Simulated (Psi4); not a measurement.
# [HSO2]− (SMILES O=[SH][O-]): CCD/6-31++G(d,p) (Cholesky decomposition, Cholesky for correlation, Cartesian functions), part 2 of 2

Psi4 1.11.

### 3 The distorted shape at the same level

input.json reads:

```json
{
 "schema_name": "qcschema_input",
 "schema_version": 1,
 "molecule": {
  "schema_name": "qcschema_molecule",
  "schema_version": 2,
  "symbols": ["O", "S", "O", "H"],
  "geometry": [-3.01955747, 0.43129975, 2.16120229, -0.37618778, -0.55712906, -0.572039, 1.90389907, -1.77859133, 0.51863533, 0.73659635, 2.18682887, -1.3268712],
  "molecular_charge": -1,
  "molecular_multiplicity": 1,
  "fix_symmetry": "c1"
 },
 "driver": "energy",
 "model": {
  "method": "ccd",
  "basis": "6-31++G**"
 },
 "keywords": {
  "reference": "rhf",
  "cc_type": "cd",
  "scf_type": "cd"
 }
}
```

Started as:

```sh
$ psi4 --qcschema input.json -n 1 --memory 1600MB
```

stdout:

```text
Psi4 1.11 release

   => Loading Basis Set <=

    Name: 6-31++G**
    Role: ORBITAL
    Keyword: BASIS

         ---------------------------------------------------------
                                   SCF
                              RHF Reference
                        1 Threads,   1525 MiB Core
         ---------------------------------------------------------

  ==> Geometry <==

    Molecular point group: c1
    Full point group: C1

    Geometry (in Bohr), charge = -1, multiplicity = 1:

       Center              X                  Y                   Z               Mass
    ------------   -----------------  -----------------  -----------------  -----------------
         O           -2.571194745829     1.003234487573     1.803539576569    15.994914619570
         S            0.072174944171     0.014805677573    -0.929701713431    31.972071174400
         O            2.352261794171    -1.206656592427     0.160972616569    15.994914619570
         H            1.184959074171     2.758763607573    -1.684533913431     1.007825032230

  Running in c1 symmetry.

  Rotational constants: A =      0.97113  B =      0.22184  C =      0.18913 [cm^-1]
  Rotational constants: A =  29113.62642  B =   6650.67331  C =   5669.85019 [MHz]
  Nuclear repulsion =   98.002646744899465

  Charge       = -1
  Multiplicity = 1
  Electrons    = 34
  Nalpha       = 17
  Nbeta        = 17

  ==> Algorithm <==

  SCF Algorithm Type is CD.
  DIIS enabled.
  MOM disabled.
  Fractional occupation disabled.
  Guess Type is SAD.
  Energy threshold   = 1.00e-08
  Density threshold  = 1.00e-08
  Integral threshold = 1.00e-12

  ==> Primary Basis <==

  Basis Set: 6-31++G**
    Blend: 6-31++G**
    Number of shells: 30
    Number of basis functions: 67
    Number of Cartesian functions: 67
    Spherical Harmonics?: false
    Max angular momentum: 2

  ==> Integral Setup <==

  ==> CDJK: Cholesky-decomposed J/K Matrices <==

    J tasked:                     Yes
    K tasked:                     Yes
    wK tasked:                     No
    Integrals threads:              1
    Memory [MiB]:                1144
    Algorithm:                   Core
    Integral Cache:              SAVE
    Schwarz Cutoff:             1E-12
    Cholesky tolerance:      1.00E-04
    No. Cholesky vectors:         262

  Minimum eigenvalue in the overlap matrix is 2.9388570066E-03.
  Reciprocal condition number of the overlap matrix is 4.1347968541E-04.
    Using symmetric orthogonalization.

  ==> Pre-Iterations <==

  SCF Guess: Superposition of Atomic Densities via on-the-fly atomic UHF (no occupation information).

   -------------------------
    Irrep   Nso     Nmo
   -------------------------
     A         67      67
   -------------------------
    Total      67      67
   -------------------------

  ==> Iterations <==

                        Total Energy        Delta E     RMS |[F,P]|

   @RHF iter SAD:  -546.50561468782325   -5.46506e+02   0.00000e+00
   @RHF iter   1:  -547.29381481706423   -7.88200e-01   1.21385e-02 DIIS/ADIIS
   @RHF iter   2:  -546.34024317782996    9.53572e-01   2.28276e-02 DIIS/ADIIS
   @RHF iter   3:  -547.61058672620049   -1.27034e+00   3.38709e-03 DIIS/ADIIS
   @RHF iter   4:  -547.63905261391119   -2.84659e-02   1.81648e-03 DIIS/ADIIS
   @RHF iter   5:  -547.64915945094447   -1.01068e-02   7.24671e-04 DIIS/ADIIS
   @RHF iter   6:  -547.65417188459503   -5.01243e-03   3.25995e-04 DIIS/ADIIS
   @RHF iter   7:  -547.65537505435782   -1.20317e-03   8.07383e-05 DIIS
   @RHF iter   8:  -547.65546053382877   -8.54795e-05   2.94710e-05 DIIS
   @RHF iter   9:  -547.65547116388166   -1.06301e-05   1.26426e-05 DIIS
   @RHF iter  10:  -547.65547360402104   -2.44014e-06   8.68293e-06 DIIS
   @RHF iter  11:  -547.65547553564147   -1.93162e-06   4.78733e-06 DIIS
   @RHF iter  12:  -547.65547625600425   -7.20363e-07   1.59293e-06 DIIS
   @RHF iter  13:  -547.65547631554625   -5.95420e-08   4.00796e-07 DIIS
   @RHF iter  14:  -547.65547631743266   -1.88641e-09   1.32278e-07 DIIS
   @RHF iter  15:  -547.65547631761910   -1.86446e-10   3.86811e-08 DIIS
   @RHF iter  16:  -547.65547631763741   -1.83036e-11   1.94682e-08 DIIS
   @RHF iter  17:  -547.65547631764036   -2.95586e-12   9.87604e-09 DIIS
  Energy and wave function converged.

  ==> Post-Iterations <==

    Orbital Energies [Eh]
    ---------------------

    Doubly Occupied:

       1A    -91.895637     2A    -20.362006     3A    -20.348765
       4A     -8.884550     5A     -6.567483     6A     -6.566035
       7A     -6.564334     8A     -1.163028     9A     -0.958107
      10A     -0.676503    11A     -0.413679    12A     -0.370919
      13A     -0.365253    14A     -0.243881    15A     -0.231956
      16A     -0.202265    17A     -0.151374

    Virtual:

      18A      0.176626    19A      0.231902    20A      0.238055
      21A      0.246288    22A      0.299978    23A      0.320434
      24A      0.341574    25A      0.430083    26A      0.443061
      27A      0.467121    28A      0.476633    29A      0.480810
      30A      0.504475    31A      0.526776    32A      0.605924
      33A      0.613863    34A      0.827313    35A      0.835377
      36A      0.948368    37A      1.021216    38A      1.138064
      39A      1.167493    40A      1.187566    41A      1.226022
      42A      1.408443    43A      1.552798    44A      1.679947
      45A      1.701904    46A      1.707966    47A      1.744928
      48A      1.763412    49A      1.768551    50A      1.906206
      51A      2.032943    52A      2.313725    53A      2.330659
      54A      2.368765    55A      2.371302    56A      2.374667
      57A      2.383710    58A      2.489899    59A      2.506790
      60A      2.584319    61A      2.621260    62A      2.638752
      63A      2.929277    64A      3.347695    65A      4.532794
      66A      4.568656    67A      4.643742

    Final Occupation by Irrep:
              A
    DOCC [    17 ]
    NA   [    17 ]
    NB   [    17 ]

  @RHF Final Energy:  -547.65547631764036

   => Energetics <=

    Nuclear Repulsion Energy =             98.0026467448994651
    One-Electron Energy =                -959.3846941003706661
    Two-Electron Energy =                 313.7265710378308654
    Total Energy =                       -547.6554763176402503

Computation Completed

Properties will be evaluated at   0.000000,   0.000000,   0.000000 [a0]

Properties computed using the SCF density matrix

 Multipole Moments:

 ------------------------------------------------------------------------------------
     Multipole            Electronic (a.u.)      Nuclear  (a.u.)        Total (a.u.)
 ------------------------------------------------------------------------------------

 L = 1.  Multiply by 2.5417464519 to convert [e a0] to [Debye]
 Dipole X            :         -0.2847407            0.5882946            0.3035539
 Dipole Y            :         -1.3512907            1.3682776            0.0169870
 Dipole Z            :         -0.4744740           -0.8436638           -1.3181378
 Magnitude           :                                                    1.3527456

 ------------------------------------------------------------------------------------

	total time  =          1 seconds =       0.02 minutes

  Module DFOCC Options:
  ----------------------------------------------------------------------------
  ACTIVE                        => (empty)
  BASIS_RELATIVISTIC            => (empty)
  BENCH                         => (empty)
  CC_DIIS_MAX_VECS              => (empty)
  CC_DIIS_MIN_VECS              => (empty)
  CC_LAMBDA                     => (empty)
  CC_MAXITER                    => (empty)
  CC_TYPE                       => CD              !
  CHOLESKY                      => TRUE            !
  CHOLESKY_TOLERANCE            => (empty)
  CI_TYPE                       => (empty)
  COMPUT_S2                     => (empty)
  CUBEPROP_BASIS_FUNCTIONS      => (empty)
  CUBEPROP_FILEPATH             => (empty)
  CUBEPROP_ISOCONTOUR_THRESHOLD => (empty)
  CUBEPROP_ORBITALS             => (empty)
  CUBEPROP_TASKS                => (empty)
  CUBIC_BASIS_TOLERANCE         => (empty)
  CUBIC_BLOCK_MAX_POINTS        => (empty)
  CUBIC_GRID_OVERAGE            => (empty)
  CUBIC_GRID_SPACING            => (empty)
  CUTOFF                        => (empty)
  DDX                           => (empty)
  DEBUG                         => (empty)
  DERTYPE                       => (empty)
  DF_BASIS_CC                   => (empty)
  DIE_IF_NOT_CONVERGED          => (empty)
  DKH_ORDER                     => (empty)
  DOCC                          => (empty)
  DO_DIIS                       => (empty)
  DO_LEVEL_SHIFT                => (empty)
  DO_SCS                        => FALSE           !
  DO_SOS                        => FALSE           !
  E3_SCALE                      => (empty)
  EKT_IP                        => (empty)
  EXTERNAL_POTENTIAL_SYMMETRY   => (empty)
  E_CONVERGENCE                 => 1e-06           !
  FREEZE_CORE                   => (empty)
  FREEZE_CORE_POLICY            => (empty)
  FROZEN_DOCC                   => (empty)
  FROZEN_UOCC                   => (empty)
  HESS_TYPE                     => (empty)
  INTEGRAL_CUTOFF               => (empty)
  INTEGRAL_PACKAGE              => (empty)
  LEVEL_SHIFT                   => (empty)
  LINEQ_SOLVER                  => (empty)
  LITERAL_CFOUR                 => (empty)
  LS_THC_BASIS_TOLERANCE        => (empty)
  LS_THC_DF                     => (empty)
  LS_THC_PRUNING_SCHEME         => (empty)
  LS_THC_RADIAL_POINTS          => (empty)
  LS_THC_SPHERICAL_POINTS       => (empty)
  LS_THC_S_EPSILON              => (empty)
  LS_THC_WEIGHTS_TOLERANCE      => (empty)
  MAT_NUM_COLUMN_PRINT          => (empty)
  MAX_MOGRAD_CONVERGENCE        => (empty)
  MAX_RADIAL_MOMENT             => (empty)
  MBIS_D_CONVERGENCE            => (empty)
  MBIS_MAXITER                  => (empty)
  MBIS_PRUNING_SCHEME           => (empty)
  MBIS_RADIAL_POINTS            => (empty)
  MBIS_SPHERICAL_POINTS         => (empty)
  MOLDEN_WITH_VIRTUAL           => (empty)
  MOLDEN_WRITE                  => (empty)
  MO_DIIS_NUM_VECS              => (empty)
  MO_MAXITER                    => (empty)
  MO_STEP_MAX                   => (empty)
  MP2_AMP_TYPE                  => (empty)
  MP2_OS_SCALE                  => (empty)
  MP2_SOS_SCALE                 => (empty)
  MP2_SOS_SCALE2                => (empty)
  MP2_SS_SCALE                  => (empty)
  MP2_TYPE                      => (empty)
  MP_TYPE                       => (empty)
  NAT_ORBS                      => FALSE           !
  NUM_FROZEN_DOCC               => (empty)
  NUM_FROZEN_UOCC               => (empty)
  NUM_GPUS                      => (empty)
  OCC_ORBS_PRINT                => (empty)
  OEPROP                        => (empty)
  OO_SCALE                      => (empty)
  OPT_METHOD                    => (empty)
  ORBITAL_OPTIMIZER_PACKAGE     => (empty)
  ORB_OPT                       => FALSE           !
  ORB_RESP_SOLVER               => (empty)
  ORTH_TYPE                     => (empty)
  PARENT_SYMMETRY               => (empty)
  PCG_BETA_TYPE                 => (empty)
  PCG_CONVERGENCE               => (empty)
  PCG_MAXITER                   => (empty)
  PCM                           => (empty)
  PE                            => (empty)
  PPL_TYPE                      => (empty)
  PRINT                         => (empty)
  PRINT_NOONS                   => (empty)
  PROPERTIES                    => (empty)
  PROPERTIES_ORIGIN             => (empty)
  PUREAM                        => (empty)
  QCHF                          => (empty)
  QC_MODULE                     => (empty)
  RAS1                          => (empty)
  RAS2                          => (empty)
  RAS3                          => (empty)
  RAS4                          => (empty)
  READ_SCF_3INDEX               => (empty)
  REGULARIZATION                => (empty)
  REG_PARAM                     => (empty)
  RELATIVISTIC                  => (empty)
  REMP_A                        => (empty)
  RESTRICTED_DOCC               => (empty)
  RESTRICTED_UOCC               => (empty)
  RMS_MOGRAD_CONVERGENCE        => (empty)
  R_CONVERGENCE                 => (empty)
  SCF_TYPE                      => CD              !
  SCREENING                     => (empty)
  SCS_TYPE                      => (empty)
  SOCC                          => (empty)
  SOS_TYPE                      => (empty)
  TRIPLES_IABC_TYPE             => (empty)
  WFN                           => (empty)
  WFN_TYPE                      => DF-CCD          !
  WRITER_FILE_LABEL             => (empty)
  ZORA_BASIS_TOLERANCE          => (empty)
  ZORA_NR_DEBUG                 => (empty)
  ZORA_PRUNING_SCHEME           => (empty)
  ZORA_RADIAL_POINTS            => (empty)
  ZORA_SPHERICAL_POINTS         => (empty)

	For this residual convergence, default PCG convergence is:     1.00e-07
	For this energy convergence, default residual convergence is:     3.16e-07

 ==============================================================================
 ==============================================================================
 ==============================================================================

                       CD-CCD

 ==============================================================================
 ==============================================================================
 ==============================================================================

	MO spaces...

	 FC   OCC   VIR   FV
	----------------------
	  0   17    50    0
	Reading Cholesky vectors from disk ...
	Cholesky decomposition threshold: 1.00e-04
	Number of Cholesky vectors:     262

	Total memory requirement for DF+CC int:     29.32 MB
	Memory for high mem Wabef algorithm   :     28.86 MB
	I will use the HIGH_MEM Wabef algorithm!

	Computing CD-MP2 energy ...
	=======================================================================
	Nuclear Repulsion Energy (a.u.)    :    98.00264674489947
	CD-HF Energy (a.u.)                :  -547.65547631764036
	REF Energy (a.u.)                  :  -547.65547631764036
	CD-MP2 Correlation Energy (a.u.)   :    -0.55440075340172
	CD-MP2 Total Energy (a.u.)         :  -548.20987707104211
	=======================================================================

 ==============================================================================
 ================ Performing DF-CCD iterations... =============================
 ==============================================================================

  Iter       E_corr                  DE                 T2 RMS
  ----   ----------------      ----------------       ----------
   1      -0.5382569686          0.0161437848         8.22e-05
   2      -0.5525107224         -0.0142537538         3.49e-05
   3      -0.5565024973         -0.0039917749         1.36e-05
   4      -0.5564968345          0.0000056628         4.45e-06
   5      -0.5565668619         -0.0000700274         1.82e-06
   6      -0.5565885123         -0.0000216504         6.44e-07
   7      -0.5565663322          0.0000221801         2.97e-07
   8      -0.5565766863         -0.0000103541         1.39e-07
   9      -0.5565757812          0.0000009051         5.05e-08

 ==============================================================================
 ===================== DF-CCD ITERATIONS ARE CONVERGED ========================
 ==============================================================================

	=======================================================================
	================ CCD FINAL RESULTS ====================================
	=======================================================================
	Nuclear Repulsion Energy (a.u.)    :    98.00264674489947
	SCF Energy (a.u.)                  :  -547.65547631764036
	REF Energy (a.u.)                  :  -547.65547631764036
	CD-CCD Correlation Energy (a.u.)   :    -0.55657578119478
	CD-CCD Total Energy (a.u.)         :  -548.21205209883510
	=======================================================================

	total time  =          2 seconds =       0.03 minutes

    Psi4 run time: 0:00:02.94
```

The result, in JSON:

```text
{
 "driver": "energy",
 "model": {
  "method": "ccd",
  "basis": "6-31++G**"
 },
 "success": true,
 "return_result": -548.2120520988351,
 "properties": {
  "calcinfo_nbasis": 67,
  "calcinfo_nmo": 67,
  "calcinfo_nalpha": 17,
  "calcinfo_nbeta": 17,
  "calcinfo_natom": 4,
  "nuclear_repulsion_energy": 98.00264674489947,
  "return_energy": -548.2120520988351,
  "scf_one_electron_energy": -959.3846941003707,
  "scf_two_electron_energy": 313.72657103783087,
  "scf_dipole_moment": [0.3035538660733963, 0.016986953839144725, -1.3181377794017997],
  "scf_total_energy": -547.6554763176404,
  "scf_iterations": 17,
  "mp2_singles_energy": 0.0,
  "mp2_doubles_energy": -0.5544007534017181,
  "mp2_correlation_energy": -0.554400753401751,
  "mp2_total_energy": -548.2098770710421
 }
}
```

Run time: 3.9 s. Hardware: 1 thread of Intel Xeon 6975P-C (Granite Rapids), shared host; peak memory 0.23 GiB.

### 4 What came out

The summary covers parts 1 to 2.

At CCD/6-31++G** (Cholesky decomposition, Cholesky for correlation, Cartesian functions):

| quantity | value |
| --- | --- |
| first shape: total energy | -548.30485 Eh |
| first shape: HOMO energy (Hartree–Fock orbitals) | -3.68 eV |
| first shape: LUMO energy (Hartree–Fock orbitals) | 5.15 eV |
| first shape: HOMO–LUMO gap (to an unbound level, set by the basis) | 8.83 eV |
| first shape: correlation energy | -545.8 mEh |
| distorted shape: total energy | -548.21205 Eh |
| distorted shape: HOMO energy (Hartree–Fock orbitals) | -4.12 eV |
| distorted shape: LUMO energy (Hartree–Fock orbitals) | 4.81 eV |
| distorted shape: HOMO–LUMO gap (to an unbound level, set by the basis) | 8.93 eV |
| distorted shape: correlation energy | -556.6 mEh |
| energy change with the O1–S2 bond stretched from 1.485 to 2.079 Å | 2.525 eV |

**Reading.** With the O1–S2 bond stretched from 1.485 to 2.079 Å the energy rises by 2.53 eV (58 kcal/mol). The first shape isn't relaxed at this level, so the change isn't measured from a minimum.
